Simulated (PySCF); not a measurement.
Ligands exchanged one at a time, C F-H. Gas-phase values, no solvent. Strings in code marks are SMILES.

The HOMO–LUMO gap from two functionals at the same geometries (B3LYP-D3(BJ)/def2-TZVP), both in PySCF: PBE-D3(BJ)/def2-TZVP and B3LYP-D3(BJ)/def2-TZVP. B3LYP has the VWN-RPA correlation part, as in Gaussian. 

```tsv
species	PBE-D3(BJ)/def2-TZVP (eV)	B3LYP-D3(BJ)/def2-TZVP (eV)
0 of 4 F replaced by H (`FC(F)(F)F`)	11.99	14.51
1 of 4 F replaced by H (`FC(F)F`)	10.58	12.67
2 of 4 F replaced by H (`FCF`)	9.01	11.08
3 of 4 F replaced by H (`FC`)	8.74	10.86
```

Over these rows, drawn at random from the members with no instability flagged (it was tested for open shells, ions and some series alone), PBE minus B3LYP-D3(BJ): mean -2.20 eV, from -2.53 eV to -2.07 eV.
